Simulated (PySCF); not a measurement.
# USVWN5/STO-6G run of CH4Si (SMILES [CH][SiH3])

What is the vertical ionisation energy of CH4Si at USVWN5/STO-6G? Input form: a Python script.

Program for the calculation: PySCF 2.14.0.

7 further runs of the same task are left out: 7 set aside as unsound or not needed.

## (1) The system as given

CH4Si: 6 atoms, total charge 0, spin state triplet. As SMILES, `[CH][SiH3]`. Geometry: relaxed at GFN2-xTB.

Bond lengths: C1–Si2 1.808 Å, C1–H3 1.070 Å, Si2–H4 1.473 Å, Si2–H5 1.473 Å, Si2–H6 1.464 Å. Angles: C1–Si2–H4 110.4°, C1–Si2–H5 110.4°, C1–Si2–H6 109.0°, Si2–C1–H3 147.9°, H4–Si2–H5 108.7°, H4–Si2–H6 109.2°, H5–Si2–H6 109.2°.

## (2) The energy at USVWN5/STO-6G

Input file run.py:

```python
from pyscf import gto, dft

mol = gto.M(
    atom='''
C        0.667310      -0.852170       0.734600
Si      -0.258900       0.404300      -0.178590
H        1.137890      -1.813490       0.730980
H       -1.544120      -0.143200      -0.644620
H        0.511450       0.860970      -1.347520
H       -0.513620       1.543590       0.705170
''',
    basis='sto-6g',
    spin=2,
    verbose=4,
    max_memory=1860,
)

mf = dft.UKS(mol)
mf.xc = 'svwn'
mf.conv_tol = 1e-10
mf.grids.level = 5
mf.kernel()
if not mf.converged:
    mf = mf.newton().run(mf.mo_coeff, mf.mo_occ)

energy = mf.e_tot
print(f'total energy: {energy:.8f} hartree')
```

Started as:

```console
$ OMP_NUM_THREADS=1 python run.py
```

Output:

```text
PySCF version 2.14.0

[... 57 lines left out ...]
WARN: HOMO -0.15148209925187 >= LUMO -0.165147516448082
[... 38 lines left out ...]
converged SCF energy = -327.072667937538  <S^2> = 2.007235  2S+1 = 3.0048195
total energy: -327.07266794 hartree
```

Run time: 3.3 s. Hardware: 1 thread of Arm Neoverse V1, shared host; peak memory 0.14 GiB.

## (3) The doublet cation at the same level

Input file run.py:

```python
from pyscf import gto, dft

mol = gto.Mole()
mol.atom = '''
C      1.261033    -1.610368     1.388193
Si    -0.489250     0.764016    -0.337486
H      2.150300    -3.426999     1.381352
H     -2.917964    -0.270609    -1.218155
H      0.966500     1.626998    -2.546444
H     -0.970601     2.916962     1.332578
'''
mol.spin = 1
mol.charge = 1
mol.verbose = 3
mol.max_memory = 1860
mol.basis = 'sto-6g'
mol.unit = 'bohr'
mol.build()

mf = dft.UKS(mol)
mf.xc = 'svwn'
mf.conv_tol = 1e-10
mf.grids.level = 5
mf.kernel()
if not mf.converged:
    mf = mf.newton().run(mf.mo_coeff, mf.mo_occ)

e_final = mf.e_tot
print('Final energy', e_final)
```

Started as:

```console
$ OMP_NUM_THREADS=1 python run.py
```

Output:

```text
converged SCF energy = -326.802095964575  <S^2> = 0.76752288  2S+1 = 2.0174468
Final energy -326.80209596457524
```

Wall time 3.9 s (1 thread of Arm Neoverse V1, shared host); peak memory 0.14 GiB.

## (4) Outcome

Level: USVWN5/STO-6G.

```
                                          quantity          value
                       triplet CH4Si: total energy  -327.07267 Eh
                      triplet CH4Si: dipole moment         0.35 D
 triplet CH4Si: HOMO energy (highest over α and β)       -2.31 eV
  triplet CH4Si: LUMO energy (lowest over α and β)        0.66 eV
                               triplet CH4Si: ⟨S²⟩          2.007
                      doublet cation: total energy  -326.80210 Eh
doublet cation: HOMO energy (highest over α and β)      -12.26 eV
 doublet cation: LUMO energy (lowest over α and β)      -12.01 eV
                              doublet cation: ⟨S²⟩          0.768
vertical ionisation energy (to the doublet cation)       7.363 eV
```

Removing an electron at fixed nuclei costs 7.36 eV (170 kcal/mol). In a minimal basis such a difference can be off by several eV, whatever the method. Mulliken charges (doublet cation) run from +0.02 on H6 to +0.55 on Si2.
